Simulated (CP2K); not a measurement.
# PM6 run of [BF2]+ (SMILES F[B+]F)

What is the vertical electron affinity of [BF2]+ at PM6? The job is set up through an ASE script.

The results are computed with CP2K 2026.2.

2 further runs of the same task are left out: 2 set aside as unsound or not needed.

## 1. The system as given

The species is [BF2]+ (3 atoms), meant as a singlet with charge +1. As SMILES, `F[B+]F`. Geometry: relaxed at GFN2-xTB.

Bond lengths: F1–B2 1.219 Å, B2–F3 1.219 Å. Angles: F1–B2–F3 179.9°.

## 2. Energy and forces at PM6

calc.py

```python
import numpy as np
from ase import Atoms
from ase.calculators.cp2k import CP2K

atoms = Atoms(['F', 'B', 'F'],
              positions=[(0.327370, 1.133870, 0.305680),
                         (0.000740, -0.000320, 0.000370),
                         (-0.328120, -1.133550, -0.306050)])
atoms.set_cell([8.7, 10.3, 8.6])
atoms.center()
template = """
&FORCE_EVAL
 METHOD QS
 &DFT
  CHARGE 1
  &QS
   METHOD PM6
   EPS_DEFAULT 1.0E-10
   &SE
    &COULOMB
     CUTOFF [angstrom] 50
     RC_RANGE [angstrom] 0
    &END COULOMB
    &EXCHANGE
     CUTOFF [angstrom] 50
     RC_RANGE [angstrom] 0
    &END EXCHANGE
   &END SE
  &END QS
  &POISSON
   PERIODIC NONE
   POISSON_SOLVER ANALYTIC
  &END POISSON
  ! SCF settings
  &SCF
   SCF_GUESS ATOMIC
   EPS_SCF 1.0E-06
   MAX_SCF 100
   ADDED_MOS 8
   &DIAGONALIZATION
    ALGORITHM STANDARD
   &END DIAGONALIZATION
   &MIXING
    METHOD DIRECT_P_MIXING
    ALPHA 0.4
   &END MIXING
  &END SCF
  ! extra output
  &PRINT
   &MOMENTS
    PERIODIC F
    REFERENCE COM
    MAX_MOMENT 1
   &END MOMENTS
   &MO ON
    ENERGIES T
    OCCUPATION_NUMBERS T
    NDIGITS 6
    &EACH
     QS_SCF 0
    &END EACH
    ADD_LAST NUMERIC
   &END MO
   &HIRSHFELD OFF
   &END HIRSHFELD
  &END PRINT
 &END DFT
 &SUBSYS
 &END SUBSYS
&END FORCE_EVAL
"""
calculator = CP2K(command="cp2k.psmp -s", label="qs", inp=template, basis_set=None, basis_set_file=None, potential_file=None, pseudo_potential=None, xc=None, cutoff=None, max_scf=None, charge=None, uks=False,
            force_eval_method=None, print_level="LOW", poisson_solver=None, stress_tensor=False)
atoms.calc = calculator
e = atoms.get_potential_energy()
f = atoms.get_forces()
print(f"energy = {e:.6f} eV")
print("forces (eV/angstrom):")
for s, v in zip(atoms.get_chemical_symbols(), f):
    print(f"{s:2s} {v[0]:10.5f} {v[1]:10.5f} {v[2]:10.5f}")
```

On the command line:

```sh
$ OMP_NUM_THREADS=1 python calc.py
```

Log:

```text
energy = -991.109095 eV
forces (eV/angstrom):
F     0.54733    1.89158    0.51060
B    -0.00065    0.00113   -0.00023
F    -0.54667   -1.89270   -0.51037
```

qs.out:

```text
CP2K| version string:                                       CP2K version 2026.2
 CP2K| Input file name                                                    qs.inp

 GLOBAL| Basis set file name                                           BASIS_SET
 GLOBAL| Potential file name                                           POTENTIAL
 GLOBAL| Coordinate file name                                      __STD_INPUT__
 GLOBAL| Method name                                                        CP2K
 GLOBAL| Project name                                                         qs
 GLOBAL| Run type                                                   ENERGY_FORCE
 GLOBAL| FFT library                                                       FFTW3
 GLOBAL| Diagonalization library                                       ScaLAPACK
 GLOBAL| Global print level                                                  LOW
 GLOBAL| Total number of message passing processes                             1
 GLOBAL| Number of threads for this process                                    1
 GLOBAL| CPU model name           Intel(R) Xeon(R) Platinum 8259CL CPU @ 2.50GHz

 GENERATE|  Preliminary Number of Bonds generated:                             0
 GENERATE|  Achieved consistency in connectivity generation.

 *** WARNING in qs_kind_types.F:2264 :: Information provided in the input ***
 *** file regarding BASIS for KIND <F> will be ignored!                   ***

 *** WARNING in qs_kind_types.F:2264 :: Information provided in the input ***
 *** file regarding BASIS for KIND <B> will be ignored!                   ***

                                   2008 - 2015

 SEMIEMPIRICAL|                             Coulomb Integral cutoff/taper values
 SEMIEMPIRICAL| Cutoff [a.u.]                                             94.486
 SEMIEMPIRICAL| Taper  [a.u.]                                             94.486
 SEMIEMPIRICAL| Range  [a.u.]                                              0.000

 SEMIEMPIRICAL|                            Exchange Integral cutoff/taper values
 SEMIEMPIRICAL| Cutoff [a.u.]                                             94.486
 SEMIEMPIRICAL| Taper  [a.u.]                                             94.486
 SEMIEMPIRICAL| Range  [a.u.]                                              0.000

 *** WARNING in qs_environment.F:2210 :: More added MOs requested than     ***
 *** available. The full set of unoccupied MOs will be used. Use           ***
 *** 'ADDED_MOS -1' to always use all available MOs and to get rid of this ***
 *** warning.                                                              ***

 TOTAL NUMBERS AND MAXIMUM NUMBERS

  Total number of            - Atomic kinds:                                   2
                             - Atoms:                                          3
                             - Shell sets:                                     6
                             - Shells:                                         6
                             - Primitive Cartesian functions:                 36
                             - Cartesian basis functions:                     12
                             - Spherical basis functions:                     12

  Maximum angular momentum of the orbital basis functions:                     1

 SCF PARAMETERS         Density guess:                                    ATOMIC
                        --------------------------------------------------------
                        max_scf:                                             100
                        max_scf_history:                                       0
                        max_diis:                                              4
                        --------------------------------------------------------
                        eps_scf:                                        1.00E-06
                        eps_scf_history:                                0.00E+00
                        eps_diis:                                       1.00E-01
                        eps_eigval:                                     1.00E-05
                        --------------------------------------------------------
                        level_shift [a.u.]:                             0.000000
                        added MOs                                         4    0
                        --------------------------------------------------------
                        Mixing method:                           DIRECT_P_MIXING
                        --------------------------------------------------------
                        No outer SCF

 Extrapolation method: initial_guess

 Number of electrons:                                                         16
 Number of occupied orbitals:                                                  8
 Number of molecular orbitals:                                                12

 Number of orbital functions:                                                 12
 Number of independent orbital functions:                                     12

 SCF WAVEFUNCTION OPTIMIZATION

  Step     Update method      Time    Convergence         Total energy    Change
  ------------------------------------------------------------------------------
     1 P_Mix/Diag. 0.40E+00    0.0     0.54949426       -33.5501009333 -3.36E+01
     2 P_Mix/Diag. 0.40E+00    0.0     0.33808273       -34.5953197559 -1.05E+00
     3 P_Mix/Diag. 0.40E+00    0.0     0.23714207       -35.2711437380 -6.76E-01
     4 P_Mix/Diag. 0.40E+00    0.0     0.16368502       -35.7022185470 -4.31E-01
     5 P_Mix/Diag. 0.40E+00    0.0     0.11228230       -35.9742471791 -2.72E-01
     6 P_Mix/Diag. 0.40E+00    0.0     0.09366518       -36.1445504753 -1.70E-01
     7 DIIS/Diag.  0.14E-01    0.0     0.18912500       -36.2505656082 -1.06E-01
     8 P_Mix/Diag. 0.40E+00    0.0     0.00179074       -36.4225864436 -1.72E-01
     9 DIIS/Diag.  0.16E-03    0.0     0.00198097       -36.4225875489 -1.11E-06
    10 DIIS/Diag.  0.19E-03    0.0     0.00060999       -36.4225904578 -2.91E-06
    11 DIIS/Diag.  0.27E-04    0.0     0.00015469       -36.4225906451 -1.87E-07
    12 DIIS/Diag.  0.12E-04    0.0     0.00013294       -36.4225906481 -2.99E-09
    13 DIIS/Diag.  0.21E-04    0.0     0.00008422       -36.4225906466  1.44E-09
    14 DIIS/Diag.  0.16E-06    0.0     0.00000036       -36.4225906490 -2.34E-09

  *** SCF run converged in    14 steps ***

  Core-core repulsion energy [eV]:                            597.13482492704190
  Core Hamiltonian energy [eV]:                             -1642.01712496496498
  Two-electron integral energy [eV]:                          107.54640967753168
  Electronic energy [eV]:                                   -1588.24392012619933

  Total energy [eV]:                                         -991.10909519915742

  Atomic reference energy [eV]:                               993.37465620741966
  Heat of formation [kcal/mol]:                                52.24508213648426

 MO| EIGENVALUES AND OCCUPATION NUMBERS
 MO|
 MO|  Index      Eigenvalue [a.u.]        Eigenvalue [eV]             Occupation
 MO|      1              -1.890938             -51.455038               2.000000
 MO|      2              -1.823381             -49.616717               2.000000
 MO|      3              -0.960016             -26.123364               2.000000
 MO|      4              -0.920481             -25.047573               2.000000
 MO|      5              -0.920481             -25.047566               2.000000
 MO|      6              -0.896638             -24.398760               2.000000
 MO|      7              -0.863250             -23.490239               2.000000
 MO|      8              -0.863250             -23.490238               2.000000
 MO|      9              -0.248493              -6.761843               0.000000
 MO|     10              -0.200197              -5.447634               0.000000
 MO|     11              -0.200196              -5.447610               0.000000
 MO|     12              -0.044631              -1.214476               0.000000
 MO| Sum:                                                              16.000000
 MO| E(Fermi):           -0.863250 a.u.        -23.490238 eV
 MO| Band gap:            0.614757 a.u.         16.728395 eV

 SE_DIPOLE| Dipole type                                             non-periodic
 SE_DIPOLE| Moment [a.u.]          -0.00273113       0.00118703      -0.00135817
 SE_DIPOLE| Moment [Debye]         -0.00694183       0.00301714      -0.00345213
 SE_DIPOLE| Derivative [a.u.]       0.00000000       0.00000000       0.00000000

 ENERGY| Total FORCE_EVAL ( QS ) energy [hartree]            -36.422590648963364

 -------------------------------------------------------------------------------
 -                                                                             -
 -                                T I M I N G                                  -
 -                                                                             -
 -------------------------------------------------------------------------------
 SUBROUTINE                       CALLS  ASD         SELF TIME        TOTAL TIME
                                MAXIMUM       AVERAGE  MAXIMUM  AVERAGE  MAXIMUM
 CP2K                                 1  1.0    0.160    0.160    0.229    0.229
 qs_forces                            1  2.0    0.000    0.000    0.048    0.048
 qs_energies                          1  3.0    0.000    0.000    0.045    0.045
 scf_env_do_scf                       1  4.0    0.000    0.000    0.043    0.043
 scf_env_do_scf_inner_loop           14  5.0    0.001    0.001    0.043    0.043
 qs_scf_new_mos                      14  6.0    0.000    0.000    0.033    0.033
 calculate_dm_sparse                 14  7.0    0.000    0.000    0.019    0.019
 cp_dbcsr_plus_fm_fm_t               14  8.0    0.000    0.000    0.019    0.019
 dbcsr_multiply_generic              14  9.0    0.001    0.001    0.013    0.013
 read_input                           1  2.0    0.008    0.008    0.012    0.012
 make_m2s                            28 10.0    0.000    0.000    0.008    0.008
 rebuild_ks_matrix                   15  6.8    0.000    0.000    0.007    0.007
 build_se_fock_matrix                15  7.8    0.000    0.000    0.007    0.007
 qs_ks_update_qs_env                 14  6.0    0.000    0.000    0.007    0.007
 qs_init_subsys                       1  2.0    0.001    0.001    0.006    0.006
 -------------------------------------------------------------------------------

 -------------------------------------------------------------------------------
```

Run time: 3.3 s. Hardware: 1 thread of Intel Xeon Platinum 8259CL at 2.50GHz (Skylake/Cascade Lake), shared host; peak memory 0.19 GiB.

(Part 1 of 2 ends here.)
